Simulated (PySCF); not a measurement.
# Vertical excitation energies

Species: bicyclo[2.1.0]pentane, C₅H₈.
InChI=1S/C5H8/c1-2-5-3-4(1)5/h4-5H,1-3H2/t4-,5+

The calculation used TDDFT wB97X-D/def2-SVPD, vertical, gas phase, core orbitals frozen in the response in PySCF 2.14.0, density-fitted response routines. Geometry: PBE0-D3(BJ)/def2-SVP; no solvent, vibrations or thermal averaging.

Task: What does the calculation give for the low-lying excited states?

Result: 

| state | λ (nm) | E (eV) | f | symmetry | main configurations (H = HOMO, L = LUMO) |
| --- | --- | --- | --- | --- | --- |
| S1 | 163.4 | 7.59 | 0.0029 | A′ | H→L (88%), H→L+2 (9%) |
| S2 | 155.7 | 7.96 | 0.0063 | A″ | H→L+1 (91%) |
| S3 | 150.3 | 8.25 | 0.081 | A′ | H→L+2 (78%), H→L+3 (8%) |
| S4 | 149.7 | 8.28 | 0.0000 | – | H-1→L (88%) |
| S5 | 148.2 | 8.37 | 0.013 | A′ | H→L+3 (85%) |
| S6 | 143.1 | 8.67 | 0.0087 | A′ | H-1→L+1 (88%) |
| S7 | 140.9 | 8.80 | 0.0026 | A″ | H-1→L+2 (71%), H-1→L+3 (22%) |
| S8 | 138.7 | 8.94 | 0.0000 | – | H-1→L+3 (64%), H-1→L+2 (18%) |
| S9 | 136.4 | 9.09 | 0.0008 | – | H→L+5 (78%), H→L+6 (14%) |
| S10 | 133.6 | 9.28 | 0.043 | A″ | H→L+4 (80%) |

Triplets, Tamm–Dancoff:

```csv
state,E (eV),λ (nm),"main configurations (H = HOMO, L = LUMO)"
T1,7.50,165.4,"H→L (83%), H→L+2 (13%)"
T2,7.61,163.0,"H→L+1 (66%), H→L+7 (22%)"
T3,8.11,152.8,"H→L+2 (79%), H→L (12%)"
T4,8.14,152.2,H-1→L (84%)
```

The lowest singlet comes at 163 nm (732 kJ/mol) in the vacuum ultraviolet; it is very weak; its leading configuration is HOMO→LUMO (88%). The strongest level in the table is S3 at 8.25 eV (150 nm, f = 0.081). Löwdin shares by element: HOMO carbon 76% or more (atoms not listed hold the other 24%); LUMO carbon 42% or more (atoms not listed hold the other 58%). Orbital energies (eV): HOMO-3 -11.32, HOMO-2 -11.02, HOMO-1 -9.87, HOMO -9.24, LUMO 2.62, LUMO+1 2.98, LUMO+2 3.17. Weighted by f, the mean energy of these states is 8.55 eV. The oscillator strengths of these states sum to 0.159; summed over the whole spectrum of an exact calculation they would give the number of electrons, 38 (Thomas–Reiche–Kuhn). All these states lie below the vertical ionisation energy of 9.53 eV (ΔSCF). Symmetry labels in Cs follow from the direction of the transition dipole and are given only for states with f of 0.002 or more. The window holds the lowest 10 singlets.

The run took 33 s of wall time on one thread of an x86-64 server, on a shared host.
